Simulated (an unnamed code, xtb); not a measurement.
Bond length: GFN2-xTB against PBE0-D3(BJ) for 6 species with C–H bonds (Å; each level at its own relaxed geometries; xtb for GFN2-xTB; the unnamed code for the rest; where no basis is named, def2-TZVP; DFT functionals carry a dispersion term only where D3 is named).

```tsv
species	quantity	GFN2-xTB
C3H6O (SMILES CCC=O), singlet	mean C–H bond	1.093
ethylmethylamine (SMILES CCNC), singlet	mean C–H bond	1.093
C6H6O (SMILES O1C=CC=CC=C1), singlet	mean C–H bond	1.082
C5H4O (SMILES O=C1C=CC=C1), singlet	mean C–H bond	1.074
C6H6S (SMILES S1C=CC=CC=C1), singlet	mean C–H bond	1.082
dimethylamine (SMILES CNC), singlet	mean C–H bond	1.094
```

Task: In which direction, and by how much, should these GFN2-xTB values differ from PBE0-D3(BJ)?

Result: Over these rows GFN2-xTB lies above PBE0-D3(BJ) in 0 and below it in 6. Mean signed difference -0.004 Å (median -0.004), mean absolute 0.004 Å. Range: -0.007 (C5H4O (SMILES O=C1C=CC=C1), singlet) to -0.003 (ethylmethylamine (SMILES CCNC), singlet); nearest: ethylmethylamine (SMILES CCNC), singlet; C6H6O (SMILES O1C=CC=CC=C1), singlet; dimethylamine (SMILES CNC), singlet.

```csv
species,quantity,GFN2-xTB,PBE0-D3(BJ),GFN2-xTB − PBE0-D3(BJ)
"C3H6O (SMILES CCC=O), singlet",mean C–H bond,1.093,1.097,-0.004
"ethylmethylamine (SMILES CCNC), singlet",mean C–H bond,1.093,1.096,-0.003
"C6H6O (SMILES O1C=CC=CC=C1), singlet",mean C–H bond,1.082,1.086,-0.003
"C5H4O (SMILES O=C1C=CC=C1), singlet",mean C–H bond,1.074,1.081,-0.007
"C6H6S (SMILES S1C=CC=CC=C1), singlet",mean C–H bond,1.082,1.087,-0.004
"dimethylamine (SMILES CNC), singlet",mean C–H bond,1.094,1.097,-0.003
```

PBE0-D3(BJ) is itself an approximate functional, so these are differences between two approximations. How the rows were picked: each rests on the lowest structure that PBE0-D3(BJ) found for a species, here main-group singlets alone whose bonds of this kind lie within 0.06 Å of each other, and only if it has the bonds drawn (isomer and cluster sets apart). 32 such values of this class stand on points that pass the checks (modes over 15 cm⁻¹, clear bonding, no singlet with degenerate open orbitals and, where defined, T1 under 0.022 for singlets or 0.03 for open shells and <S²> within 0.1 of the pure value); species with a large T1 in CCSD(T) are not taken. For 29 of them GFN2-xTB reaches like points (same bonds, angles within 12°, torsions within 30°, angle sums at three-coordinate atoms within 8°) that pass too; the other 3 are left out, so the spread may be understated. These 6, one a species, are a random draw from those not tabulated elsewhere. Differences are taken before rounding.
